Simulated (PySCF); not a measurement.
Molecule: `C=C=CCOC`, C₅H₈O.

Geometry (Å), atoms numbered from 1 in this order:
```xyz
14

C     2.6133   -0.5446    0.3858
C     1.5158    0.1213    0.5498
C     0.4173    0.7986    0.6719
C    -0.5213    1.0787   -0.4775
O    -1.8249    0.5855   -0.2570
C    -1.9082   -0.8164   -0.2862
H     2.6485   -1.6165    0.4979
H     3.5442   -0.0560    0.1457
H     0.1003    1.1801    1.6331
H    -0.1052    0.6599   -1.4061
H    -0.6448    2.1600   -0.5951
H    -1.5608   -1.2115   -1.2492
H    -2.9587   -1.0650   -0.1499
H    -1.3161   -1.2745    0.5145
```

Frames of a GFN2-xTB Langevin trajectory at 600 K; GIAO PBE0/pcSseg-1 shieldings in PySCF, gas phase, non-relativistic; equivalent atoms averaged within each frame.

δ = σ(ref) − σ, references computed at the same level: TMS for 13C (σref 186.93), 1H (σref 31.72); 17O (σref 336.08) vs H2O. The references are static minima.

How do the shifts (ppm) fluctuate along the trajectory?

## Answers


```
         time (fs)     C2     C3    C1    C4    C6    O5    H9  H10/H11  H7/H8  H12/H13/H14
optimised geometry  221.7   93.1  77.6  76.4  58.3  28.9  5.26     4.25   4.91         3.44
               250  240.3  107.2  79.2  78.7  61.2  16.8  6.02     5.98   4.37         3.78
               425  241.9  108.8  93.9  73.5  50.3  29.2  6.77     4.40   5.25         3.66
               625  234.9   99.2  90.5  78.2  58.3  13.1  5.78     4.81   6.04         3.37
               800  230.2   91.6  74.1  64.0  67.2  47.0  4.82     2.79   5.29         5.14
              1000  225.9   86.8  80.3  91.0  66.5  41.1  5.63     5.51   5.28         3.54
    mean of frames  234.6   98.7  83.6  77.1  60.7  29.4  5.80     4.70   5.25         3.90
standard deviation    6.7    9.6   8.3   9.8   6.9  14.7  0.70     1.23   0.59         0.71
```

5 frames give an uncertainty of the mean of about the standard deviation over 2.2 at best, since frames this close in time may not be independent; classical motion lacks zero-point vibration, and the reference would need the same averaging.

Run times: 6 timed runs behind this (PBE0/pcSseg-1 NMR shielding; inputs of 14 atoms) needed 10 to 11 s of wall time each (median 11 s), on one thread of Arm Neoverse V1 (where recorded). Some hosts were shared, so the times are rough.
